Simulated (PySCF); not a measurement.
Compound: C3H9FN2.
Numbering: `[NH2:1][CH2:2][CH:3]([F:4])[CH2:5][NH2:6]` (hydrogens: H7, H8 on N1; H9, H10 on C2; H11 on C3; H12, H13 on C5; H14, H15 on N6)

Structure optimised with GFN2-xTB, isolated species.

(1) Give the optimised bond lengths and angles.

Results:

(1) 
```tsv
bond	length (Å)	order
N1–C2, C5–N6	1.449	single
C2–C3, C3–C5	1.534	single
C3–F4	1.386	single
N1–H7 and 3 like bonds	1.014	single
C2–H9, C5–H13	1.094	single
C2–H10	1.103	single
C3–H11	1.100	single
C5–H12	1.091	single
```

Bonds in one row agree within 0.01 Å and their mean is given. Orders are formal, as drawn. A selection of angles:
```tsv
angle	degrees
C2–N1–H7	109.5
H7–N1–H8	107.9
N1–C2–C3	110.3
N1–C2–H9	108.4
N1–C2–H10	113.7
C3–C2–H9	108.9
C3–C2–H10	107.5
H9–C2–H10	107.8
C2–C3–F4	108.3
C2–C3–C5	113.9
C2–C3–H11	109.7
F4–C3–H11	105.6
C5–C3–H11	110.6
C3–C5–N6	114.8
C3–C5–H12	108.5
C3–C5–H13	107.9
N6–C5–H12	108.3
H12–C5–H13	108.7
C5–N6–H14	110.9
```

Torsions: N1–C2–C3–F4 71° (synclinal); C2–C3–C5–N6 -67° (synclinal). The mirror-image conformer, all signs reversed, is as good.

N1 (primary amine nitrogen) is pyramidal (angles 110.4°, 109.5° and 107.9°, sum 327.8°, 0.38 Å off the plane of its three neighbours). Of the pairs four or more bonds apart, N1···H12 is among the closest relative to their van der Waals radii: 2.50 Å, 91 % of the sum of Bondi's values.

Point group: C1 (no symmetry element, even within 0.4 Å). GFN2-xTB frequencies: not computed here. One conformer, not necessarily the lowest (H–N1–C2–C3 -58° and -177°, N1–C2–C3–F4 71°, C2–C3–C5–N6 -67°, C3–C5–N6–H -54° and 66°).

Time and hardware: the B3LYP/pcJ-1 indirect spin-spin coupling run behind this (15 atoms in its input) took 50 s (wall time) on one thread of Intel Xeon Platinum 8488C, with a peak memory of 0.94 GiB. The host was shared with other jobs.
